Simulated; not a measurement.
# CH5ClSi: molecular dynamics

Aim: follow the molecule's vibrations and see whether its bonds hold. The start is relaxed first. Runs: 250 steps of 1 fs at constant energy, with velocities drawn for 50 K; 250 steps of 0.5 fs under a Langevin thermostat at 2000 K. SMILES of the start: C[SiH2]Cl.

Method: RKS B3LYP/6-31G*.

**1. The structure to begin with**

Bond lengths: Si1–Cl2 2.130 Å, Si1–H3 1.460 Å, Si1–C4 1.869 Å, C4–H5 1.110 Å, C4–H6 1.110 Å, C4–H7 1.110 Å, Si1–H8 1.459 Å. Angles: Cl2–Si1–H3 109.5°, Cl2–Si1–C4 109.5°, Cl2–Si1–H8 109.5°, H3–Si1–C4 109.5°, H3–Si1–H8 109.5°, C4–Si1–H8 109.5°, Si1–C4–H5 109.5°, Si1–C4–H6 109.5°, Si1–C4–H7 109.5°, H5–C4–H6 109.4°, H5–C4–H7 109.4°, H6–C4–H7 109.4°.

As a file:

```xyz
8

Si    0.0000    0.0000    0.0000
Cl    0.0000    0.0000    2.1300
H     1.3768    0.0000   -0.4862
C    -0.8808    1.5259   -0.6227
H    -1.9334    1.2723   -0.8671
H    -0.8624    2.3106    0.1622
H    -0.3704    1.9025   -1.5336
H    -0.6877   -1.1914   -0.4862
```

**2. Relaxing the start**

Contents of input.yaml:

```yaml
crystal:
  periodic: [false, false, false]
  atoms:
    - { symbol: Si, position_ang: [0.0, 0.0, 0.0] }
    - { symbol: Cl, position_ang: [0.0, 0.0, 2.13] }
    - { symbol: H, position_ang: [1.3768, 0.0, -0.4862] }
    - { symbol: C, position_ang: [-0.8808, 1.5259, -0.6227] }
    - { symbol: H, position_ang: [-1.9334, 1.2723, -0.8671] }
    - { symbol: H, position_ang: [-0.8624, 2.3106, 0.1622] }
    - { symbol: H, position_ang: [-0.3704, 1.9025, -1.5336] }
    - { symbol: H, position_ang: [-0.6877, -1.1914, -0.4862] }
basis:
  gaussian: { orbitals: "6-31G*" }
hamiltonian:
  xc: b3lyp
relax:
  f_tol: 0.02
  max_steps: 40
output:
  orbitals: {}
```

Command:

```console
$ dft run input.yaml --threads 1 --pin off --max-ram 2048MiB --backend cpu --events-out ev --progress --plain --runs-dir out
```

The log of the run, shortened:

```text
Warning: RAYON_NUM_THREADS=1 ignored (pool sized by the plan → 1); use --threads N
[...]
Functional definition: B3LYP
[...]
698 factors; integrals over basis functions are off by at most 6.2e-4 eV
[...]
mean field -21520.35148576 eV, -790.8583300836 hartree, gradient 6.9e-6 eV, S^2 0.000000; 0 other end points of the search recorded, 0 dependent functions left out
[...]
reference -21520.35169765 eV, -790.8583378704 hartree; 21, 21 occupied and 42, 42 virtual orbitals, 698 factors
relax step   1: F+E_penalty+E_count = -21520.35148576 eV  Δ(F+E_penalty+E_count) = +0.000e0 eV  max|allowed force component| = 6.631e-1 eV/Å  Δτ_max = 0.0000 Å  (23 SCF iters, accepted)
[...]
relax step   3: F+E_penalty+E_count = -21520.42485658 eV  Δ(F+E_penalty+E_count) = -1.363e-2 eV  max|allowed force component| = 9.972e-2 eV/Å  Δτ_max = 0.0347 Å  (23 SCF iters, accepted)
[...]
relax step   5: F+E_penalty+E_count = -21520.42023362 eV  Δ(F+E_penalty+E_count) = +2.748e-2 eV  max|allowed force component| = 8.430e-1 eV/Å  Δτ_max = 0.1999 Å  (25 SCF iters, rejected (line search))
[...]
relax step   7: F+E_penalty+E_count = -21520.45763236 eV  Δ(F+E_penalty+E_count) = -3.425e-3 eV  max|allowed force component| = 6.090e-3 eV/Å  Δτ_max = 0.0574 Å  (23 SCF iters, accepted)
[...]
relax step   9: F+E_penalty+E_count = -21520.45705650 eV  Δ(F+E_penalty+E_count) = +9.155e-4 eV  max|allowed force component| = 1.045e-1 eV/Å  Δτ_max = 0.0112 Å  (22 SCF iters, rejected (line search))
[...]
relax step  10: F+E_penalty+E_count = -21520.45814343 eV  Δ(F+E_penalty+E_count) = -1.715e-4 eV  max|allowed force component| = 4.714e-4 eV/Å  Δτ_max = 0.0033 Å  (21 SCF iters, accepted)
698 factors; integrals over basis functions are off by at most 6.7e-4 eV
mean field -21520.45814343 eV, -790.8622496806 hartree, gradient 7.5e-6 eV, S^2 0.000000; 1 other end points of the search recorded, 0 dependent functions left out
[...]
reference -21520.45835451 eV, -790.8622574377 hartree; 21, 21 occupied and 42, 42 virtual orbitals, 698 factors
Total energy: -21520.45835451 eV, -790.8622574377 hartree
Atom 0 at     0.019733     0.017879    -0.001479 Å, force    -0.000049    -0.000164    -0.000000 eV/Å
Atom 1 at    -0.270445    -0.201725     2.056094 Å, force    -0.000361     0.000172    -0.000158 eV/Å
Atom 2 at     1.482449     0.127443    -0.227210 Å, force    -0.000084     0.000239    -0.000073 eV/Å
Atom 3 at    -0.886653     1.538385    -0.619712 Å, force     0.000413    -0.000471     0.000210 eV/Å
Atom 4 at    -1.963320     1.458572    -0.437427 Å, force    -0.000077    -0.000182     0.000213 eV/Å
Atom 5 at    -0.521726     2.444679    -0.125478 Å, force     0.000356     0.000184    -0.000065 eV/Å
Atom 6 at    -0.730971     1.652473    -1.699733 Å, force    -0.000297     0.000143    -0.000104 eV/Å
Atom 7 at    -0.486967    -1.217805    -0.648654 Å, force     0.000099     0.000080    -0.000022 eV/Å
Dipole moment:    -0.038321     0.196187    -0.447236 e Å
```

Run time: 29 s. Hardware: 1 thread of Arm Neoverse V1, shared host; peak memory 0.13 GiB.

Step by step:

```csv
step,energy from step 1 (eV),largest force component (eV/Å)
1,0.0000,0.6631
2,-0.0597,0.4029
3,-0.0734,0.0997
4,-0.0962,0.0953
5x,-0.0687,0.8430
6,-0.1027,0.1060
7,-0.1061,0.0061
8,-0.1065,0.0610
9x,-0.1056,0.1045
10,-0.1067,0.0005
```

Step 1 is the start. 2 steps were tried and not accepted (5, 9; marked x where the table lists them).

After: Bond lengths: Si1–Cl2 2.090 Å, Si1–H3 1.484 Å, Si1–C4 1.875 Å, C4–H5 1.095 Å, C4–H6 1.095 Å, C4–H7 1.097 Å, Si1–H8 1.484 Å. Angles: Cl2–Si1–H3 107.1°, Cl2–Si1–C4 110.0°, Cl2–Si1–H8 107.1°, H3–Si1–C4 111.5°, H3–Si1–H8 109.4°, C4–Si1–H8 111.5°, Si1–C4–H5 111.2°, Si1–C4–H6 111.2°, Si1–C4–H7 109.9°, H5–C4–H6 108.2°, H5–C4–H7 108.1°, H6–C4–H7 108.1°.

**3. Run 1**

250 steps of 1 fs at constant energy, with velocities drawn for 50 K, from the relaxed start.

Contents of input.yaml:

```yaml
crystal:
  periodic: [false, false, false]
  atoms:
    - { symbol: Si, position_ang: [0.019733, 0.017879, -0.001479] }
    - { symbol: Cl, position_ang: [-0.270445, -0.201725, 2.056094] }
    - { symbol: H, position_ang: [1.482449, 0.127443, -0.22721] }
    - { symbol: C, position_ang: [-0.886653, 1.538385, -0.619712] }
    - { symbol: H, position_ang: [-1.96332, 1.458572, -0.437427] }
    - { symbol: H, position_ang: [-0.521726, 2.444679, -0.125478] }
    - { symbol: H, position_ang: [-0.730971, 1.652473, -1.699733] }
    - { symbol: H, position_ang: [-0.486967, -1.217805, -0.648654] }
basis:
  gaussian: { orbitals: "6-31G*" }
hamiltonian:
  xc: b3lyp
md:
  timestep: 1.0
  n_steps: 250
  ensemble: nve
  temperature: 50.0
  initial_velocities: maxwell_boltzmann
  seed: 506645
```

Command:

```console
$ dft run input.yaml --threads 1 --pin off --max-ram 2048MiB --backend cpu --events-out ev --progress --plain --runs-dir out
```

The log of the run, shortened:

```text
Warning: RAYON_NUM_THREADS=1 ignored (pool sized by the plan → 1); use --threads N
[...]
[... 1 set-up line as earlier in the session ...]
[...]
695 factors; integrals over basis functions are off by at most 6.8e-4 eV
[...]
mean field -21520.45814326 eV, -790.8622496744 hartree, gradient 6.4e-6 eV, S^2 0.000000; 0 other end points of the search recorded, 0 dependent functions left out
[...]
reference -21520.45835395 eV, -790.8622574170 hartree; 21, 21 occupied and 42, 42 virtual orbitals, 695 factors
md step     0: t =     0.00 fs  T =    50.0 K  F+E_penalty+E_count = -21520.45814326 eV  E_kin = 0.038778 eV  conserved = -21520.41936526 eV  (23 SCF iters)
[...]
md step    18: t =    18.00 fs  T =    18.9 K  F+E_penalty+E_count = -21520.43334965 eV  E_kin = 0.014670 eV  conserved = -21520.41867963 eV  (21 SCF iters)
[...]
md step    36: t =    36.00 fs  T =    30.4 K  F+E_penalty+E_count = -21520.44277747 eV  E_kin = 0.023558 eV  conserved = -21520.41921919 eV  (22 SCF iters)
[...]
md step    54: t =    54.00 fs  T =    14.7 K  F+E_penalty+E_count = -21520.43029787 eV  E_kin = 0.011412 eV  conserved = -21520.41888607 eV  (22 SCF iters)
[...]
md step    72: t =    72.00 fs  T =    24.4 K  F+E_penalty+E_count = -21520.43786164 eV  E_kin = 0.018919 eV  conserved = -21520.41894270 eV  (21 SCF iters)
md step    73: t =    73.00 fs  T =    30.5 K  F+E_penalty+E_count = -21520.44288238 eV  E_kin = 0.023692 eV  conserved = -21520.41919078 eV  (21 SCF iters)
md step    74: t =    74.00 fs  T =    32.9 K  F+E_penalty+E_count = -21520.44472631 eV  E_kin = 0.025490 eV  conserved = -21520.41923607 eV  (21 SCF iters)
```

**4. The log goes on: dynamics from the start**

Output, continued, shortened:

```text
md step    75: t =    75.00 fs  T =    30.5 K  F+E_penalty+E_count = -21520.44270926 eV  E_kin = 0.023665 eV  conserved = -21520.41904454 eV  (21 SCF iters)
[...]
md step    99: t =    99.00 fs  T =    35.5 K  F+E_penalty+E_count = -21520.44664164 eV  E_kin = 0.027527 eV  conserved = -21520.41911494 eV  (21 SCF iters)
[...]
md step   123: t =   123.00 fs  T =    31.8 K  F+E_penalty+E_count = -21520.44359257 eV  E_kin = 0.024645 eV  conserved = -21520.41894734 eV  (21 SCF iters)
[...]
md step   147: t =   147.00 fs  T =    29.8 K  F+E_penalty+E_count = -21520.44231048 eV  E_kin = 0.023085 eV  conserved = -21520.41922585 eV  (22 SCF iters)
[...]
md step   171: t =   171.00 fs  T =    18.9 K  F+E_penalty+E_count = -21520.43340261 eV  E_kin = 0.014651 eV  conserved = -21520.41875150 eV  (21 SCF iters)
md step   172: t =   172.00 fs  T =    23.7 K  F+E_penalty+E_count = -21520.43729313 eV  E_kin = 0.018365 eV  conserved = -21520.41892769 eV  (21 SCF iters)
```

**5. More of the same log: dynamics from the start**

Output, continued, shortened:

```text
md step   173: t =   173.00 fs  T =    29.3 K  F+E_penalty+E_count = -21520.44185454 eV  E_kin = 0.022689 eV  conserved = -21520.41916561 eV  (21 SCF iters)
[...]
md step   192: t =   192.00 fs  T =    19.7 K  F+E_penalty+E_count = -21520.43397755 eV  E_kin = 0.015243 eV  conserved = -21520.41873456 eV  (22 SCF iters)
[...]
md step   211: t =   211.00 fs  T =    37.6 K  F+E_penalty+E_count = -21520.44833547 eV  E_kin = 0.029128 eV  conserved = -21520.41920793 eV  (21 SCF iters)
[...]
md step   230: t =   230.00 fs  T =    14.6 K  F+E_penalty+E_count = -21520.43015928 eV  E_kin = 0.011337 eV  conserved = -21520.41882232 eV  (24 SCF iters)
[...]
md step   249: t =   249.00 fs  T =    24.8 K  F+E_penalty+E_count = -21520.43815208 eV  E_kin = 0.019201 eV  conserved = -21520.41895157 eV  (21 SCF iters)
[...]
md step   250: t =   250.00 fs  T =    22.0 K  F+E_penalty+E_count = -21520.43594776 eV  E_kin = 0.017096 eV  conserved = -21520.41885193 eV  (24 SCF iters)
Total energy: -21520.43615745 eV, -790.8614417107 hartree
Atom 0 at     0.012190     0.013283    -0.001728 Å, force    -0.138634    -0.110017     0.006738 eV/Å
Atom 1 at    -0.263262    -0.197000     2.054752 Å, force    -0.097097     0.013248     0.101485 eV/Å
Atom 2 at     1.474577     0.083372    -0.179466 Å, force     0.145088     0.057720    -0.147384 eV/Å
Atom 3 at    -0.885389     1.535872    -0.626577 Å, force    -0.316555     0.176750     0.802141 eV/Å
Atom 4 at    -1.977911     1.396293    -0.591559 Å, force     0.227937    -0.057415    -0.117464 eV/Å
Atom 5 at    -0.665402     2.389306     0.033322 Å, force     0.047676    -0.082383    -0.144315 eV/Å
Atom 6 at    -0.587452     1.805426    -1.631209 Å, force     0.090496     0.035596    -0.463288 eV/Å
Atom 7 at    -0.521876    -1.217209    -0.633630 Å, force     0.041089    -0.033500    -0.037914 eV/Å
Dipole moment:    -0.036290     0.206614    -0.454068 e Å
```

Run time: 10 min. Hardware: 1 thread of Arm Neoverse V1, shared host; peak memory 0.11 GiB.

**6. The trajectory**

The trajectory, every 10 steps (energies from step 0):

```csv
time (fs),T (K),potential energy change (meV/atom),total energy change (meV/atom)
0.0,50,0.0,0.00
10.0,29,2.0,0.03
20.0,27,2.2,0.04
30.0,14,3.5,0.06
40.0,19,3.1,0.07
50.0,22,2.7,0.06
60.0,19,3.1,0.07
70.0,17,3.2,0.07
80.0,19,3.1,0.05
90.0,35,1.5,0.03
100.0,38,1.1,0.02
110.0,40,1.0,0.01
120.0,20,3.0,0.05
130.0,21,2.9,0.06
140.0,18,3.2,0.06
150.0,26,2.4,0.07
160.0,19,3.1,0.06
170.0,18,3.2,0.07
180.0,15,3.5,0.06
190.0,30,1.9,0.03
200.0,39,1.1,0.02
210.0,34,1.6,0.02
220.0,31,1.9,0.03
230.0,15,3.5,0.07
240.0,29,2.1,0.06
250.0,22,2.8,0.06
```

time (fs), T (K) and a bar:
```
      0.0         50 ##############################
     11.0         32 ###############
     22.0         35 #################
     33.0         17 ##
     43.0         18 ##
     54.0         15 
     65.0         23 #######
     76.0         27 ##########
     87.0         35 #################
     98.0         30 #############
    109.0         34 ################
    120.0         20 ####
    130.0         21 #####
    141.0         16 #
    152.0         27 ##########
    163.0         26 #########
    174.0         31 ##############
    185.0         24 ########
    196.0         27 ###########
    207.0         16 #
    217.0         26 #########
    228.0         20 ####
    239.0         31 ##############
    250.0         22 ######
```

Maxima of the velocity power spectrum (cm⁻¹, relative height; resolution about 270 cm⁻¹): 170 (72), 770 (51), 1330 (100), 2270 (16), 3170 (37).

**7. Frames from the trajectory**

Extended XYZ, with forces in eV/Å:

```xyz
8
time_fs=31.0 T=16 dE=0.0271
Si    0.015    0.012   -0.009   -0.074   -0.348    0.123
Cl   -0.268   -0.192    2.054    0.006    0.005   -0.018
H     1.468    0.096   -0.243    0.183    0.054   -0.021
C    -0.880    1.520   -0.606   -0.409    0.855    0.116
H    -1.974    1.431   -0.566    0.130   -0.221   -0.043
H    -0.642    2.382    0.034    0.108   -0.088    0.023
H    -0.606    1.823   -1.621    0.065   -0.201   -0.140
H    -0.506   -1.226   -0.633   -0.009   -0.057   -0.040
8
time_fs=62.0 T=24 dE=0.0206
Si    0.016    0.002   -0.003   -0.363    0.235   -0.172
Cl   -0.265   -0.191    2.053   -0.036   -0.082    0.051
H     1.467    0.076   -0.228    0.251    0.073   -0.033
C    -0.891    1.544   -0.609   -0.068    0.001    0.145
H    -1.983    1.394   -0.646    0.272    0.029    0.191
H    -0.659    2.396    0.049   -0.145   -0.127   -0.154
H    -0.577    1.806   -1.623    0.127   -0.005   -0.086
H    -0.505   -1.204   -0.685   -0.037   -0.124    0.058
8
time_fs=94.0 T=24 dE=0.0206
Si    0.016    0.015    0.000   -0.206    0.211   -0.078
Cl   -0.267   -0.203    2.060    0.031   -0.028   -0.051
H     1.467    0.131   -0.264    0.102    0.001    0.070
C    -0.892    1.548   -0.630    0.258   -0.376    0.465
H    -1.978    1.432   -0.510    0.168    0.104   -0.204
H    -0.564    2.431   -0.065   -0.079   -0.039   -0.175
H    -0.609    1.660   -1.682   -0.244    0.184   -0.068
H    -0.488   -1.210   -0.666   -0.029   -0.057    0.042
8
time_fs=125.0 T=37 dE=0.0105
Si    0.017    0.034    0.004    0.299   -0.294   -0.009
Cl   -0.271   -0.213    2.059    0.000    0.087   -0.007
H     1.484    0.139   -0.230   -0.084   -0.001    0.043
C    -0.879    1.534   -0.638   -0.439    0.258    0.204
H    -1.946    1.486   -0.358    0.277    0.103   -0.035
H    -0.451    2.469   -0.244   -0.120   -0.174   -0.053
H    -0.837    1.569   -1.730    0.092   -0.013   -0.105
H    -0.479   -1.216   -0.625   -0.025    0.033   -0.039
8
time_fs=156.0 T=11 dE=0.0305
Si    0.025    0.027    0.002    0.411   -0.047    0.033
Cl   -0.276   -0.211    2.057   -0.057    0.045   -0.020
H     1.506    0.153   -0.174   -0.222   -0.005   -0.047
C    -0.883    1.537   -0.632   -0.604    0.482    0.313
H    -1.922    1.565   -0.254    0.273   -0.120   -0.009
H    -0.426    2.494   -0.337    0.096   -0.281    0.074
H    -0.970    1.555   -1.716    0.153   -0.171   -0.334
H    -0.431   -1.232   -0.643   -0.050    0.098   -0.011
8
time_fs=188.0 T=31 dE=0.0154
Si    0.034    0.018   -0.002    0.029    0.090   -0.007
Cl   -0.280   -0.201    2.051    0.090   -0.034    0.047
H     1.501    0.143   -0.258   -0.173   -0.035    0.088
C    -0.894    1.538   -0.604   -0.036   -0.056    0.259
H    -1.945    1.517   -0.274    0.234    0.011   -0.133
H    -0.437    2.477   -0.258   -0.058   -0.188   -0.010
H    -0.863    1.524   -1.694   -0.107    0.123   -0.262
H    -0.470   -1.225   -0.647    0.022    0.087    0.018
8
time_fs=219.0 T=26 dE=0.0190
Si    0.025    0.011   -0.008   -0.109    0.024    0.088
Cl   -0.274   -0.195    2.054    0.027   -0.048   -0.035
H     1.490    0.133   -0.226   -0.031   -0.010   -0.013
C    -0.895    1.540   -0.603    0.126   -0.461    0.463
H    -1.976    1.421   -0.442    0.204    0.207    0.030
H    -0.501    2.411   -0.063   -0.265    0.030   -0.158
H    -0.708    1.647   -1.666    0.012    0.229   -0.401
H    -0.479   -1.226   -0.660    0.036    0.028    0.026
8
time_fs=250.0 T=22 dE=0.0222
Si    0.012    0.013   -0.002   -0.139   -0.110    0.007
Cl   -0.263   -0.197    2.055   -0.097    0.013    0.102
H     1.475    0.083   -0.179    0.145    0.058   -0.147
C    -0.885    1.536   -0.627   -0.317    0.177    0.802
H    -1.978    1.396   -0.592    0.228   -0.057   -0.117
H    -0.665    2.389    0.033    0.048   -0.082   -0.144
H    -0.588    1.805   -1.631    0.090    0.036   -0.463
H    -0.522   -1.217   -0.634    0.041   -0.034   -0.038
```

Reading of run 1. The temperature starts at 50 K and averages 25 K in the second half, where it ranges from 11 to 39 K. About half is expected from a start at a minimum: kinetic energy passes into potential energy until both shares match. The total energy strays from its start by at most 0.09 meV/atom, 3.5 % of the mean kinetic energy, fair for a step of 1 fs. The bonding pattern survives the run.

**8. Run 2**

250 steps of 0.5 fs under a Langevin thermostat at 2000 K, starting from the last frame of an earlier run, with new velocities.

Contents of input.yaml:

```yaml
crystal:
  periodic: [false, false, false]
  atoms:
    - { symbol: Si, position_ang: [0.01219, 0.013283, -0.001728] }
    - { symbol: Cl, position_ang: [-0.263262, -0.197, 2.054752] }
    - { symbol: H, position_ang: [1.474577, 0.083372, -0.179466] }
    - { symbol: C, position_ang: [-0.885389, 1.535872, -0.626577] }
    - { symbol: H, position_ang: [-1.977911, 1.396293, -0.591559] }
    - { symbol: H, position_ang: [-0.665402, 2.389306, 0.033322] }
    - { symbol: H, position_ang: [-0.587452, 1.805426, -1.631209] }
    - { symbol: H, position_ang: [-0.521876, -1.217209, -0.63363] }
basis:
  gaussian: { orbitals: "6-31G*" }
hamiltonian:
  xc: b3lyp
md:
  timestep: 0.5
  n_steps: 250
  ensemble: nvt_langevin
  temperature: 2000.0
  initial_velocities: maxwell_boltzmann
  seed: 592665
  friction: 0.02
```

Command:

```console
$ dft run input.yaml --threads 1 --pin off --max-ram 2048MiB --backend cpu --events-out ev --progress --plain --runs-dir out
```

The log of the run, shortened:

```text
Warning: RAYON_NUM_THREADS=1 ignored (pool sized by the plan → 1); use --threads N
[...]
[... 1 set-up line as earlier in the session ...]
[...]
695 factors; integrals over basis functions are off by at most 6.8e-4 eV
[...]
mean field -21520.43594960 eV, -790.8614340724 hartree, gradient 6.0e-6 eV, S^2 0.000000; 0 other end points of the search recorded, 0 dependent functions left out
[...]
reference -21520.43615910 eV, -790.8614417713 hartree; 21, 21 occupied and 42, 42 virtual orbitals, 695 factors
md step     0: t =     0.00 fs  T =  1750.0 K  F+E_penalty+E_count = -21520.43594960 eV  E_kin = 1.809640 eV  (23 SCF iters)
[...]
md step    30: t =    15.00 fs  T =  1335.1 K  F+E_penalty+E_count = -21519.16316455 eV  E_kin = 1.380583 eV  (25 SCF iters)
[...]
md step    60: t =    30.00 fs  T =  1611.2 K  F+E_penalty+E_count = -21518.76870870 eV  E_kin = 1.666115 eV  (28 SCF iters)
[...]
md step    90: t =    45.00 fs  T =  1995.2 K  F+E_penalty+E_count = -21518.53071238 eV  E_kin = 2.063241 eV  (28 SCF iters)
[...]
md step   120: t =    60.00 fs  T =  1662.9 K  F+E_penalty+E_count = -21518.57569276 eV  E_kin = 1.719583 eV  (28 SCF iters)
md step   121: t =    60.50 fs  T =  1874.5 K  F+E_penalty+E_count = -21518.74080369 eV  E_kin = 1.938341 eV  (26 SCF iters)
md step   122: t =    61.00 fs  T =  1826.3 K  F+E_penalty+E_count = -21518.86499226 eV  E_kin = 1.888510 eV  (26 SCF iters)
```

**9. More of the same log: dynamics from the last frame of an earlier run**

Output, continued, shortened:

```text
md step   123: t =    61.50 fs  T =  1967.9 K  F+E_penalty+E_count = -21518.95167719 eV  E_kin = 2.034944 eV  (25 SCF iters)
[...]
md step   155: t =    77.50 fs  T =  1254.5 K  F+E_penalty+E_count = -21518.99928401 eV  E_kin = 1.297231 eV  (24 SCF iters)
[...]
md step   187: t =    93.50 fs  T =  1866.5 K  F+E_penalty+E_count = -21519.56053924 eV  E_kin = 1.930123 eV  (25 SCF iters)
[...]
md step   219: t =   109.50 fs  T =  1892.3 K  F+E_penalty+E_count = -21519.45424497 eV  E_kin = 1.956809 eV  (25 SCF iters)
[...]
md step   249: t =   124.50 fs  T =  1261.1 K  F+E_penalty+E_count = -21519.06508382 eV  E_kin = 1.304096 eV  (27 SCF iters)
[...]
md step   250: t =   125.00 fs  T =  1326.4 K  F+E_penalty+E_count = -21519.14909286 eV  E_kin = 1.371554 eV  (25 SCF iters)
Total energy: -21519.14930741 eV, -790.8141508440 hartree
Atom 0 at    -0.165942     0.043532     0.274561 Å, force    -3.313020    -0.165096     0.908496 eV/Å
Atom 1 at    -0.698303    -0.732119     2.295172 Å, force     1.124737    -0.821365    -1.042168 eV/Å
Atom 2 at     1.184306     0.376115     0.271266 Å, force     1.935143     0.924439     0.365719 eV/Å
Atom 3 at    -1.663235     1.246019     0.548743 Å, force    -0.249969    -2.455372     1.119222 eV/Å
Atom 4 at    -2.580727     0.556745     0.473621 Å, force     1.346244     0.400911     0.497558 eV/Å
Atom 5 at    -1.425047     1.370312     1.645846 Å, force    -1.080019     0.904936    -1.247715 eV/Å
Atom 6 at    -2.056088     2.068545     0.019392 Å, force     0.579356     1.634130    -0.803790 eV/Å
Atom 7 at    -0.255615    -0.837572    -0.912562 Å, force    -0.342470    -0.422584     0.202678 eV/Å
Dipole moment:     0.035292     0.272428    -0.463337 e Å
```

Wall time 10 min (1 thread of Arm Neoverse V1, shared host); peak memory 0.12 GiB.

(Part 1 of 2 ends here.)
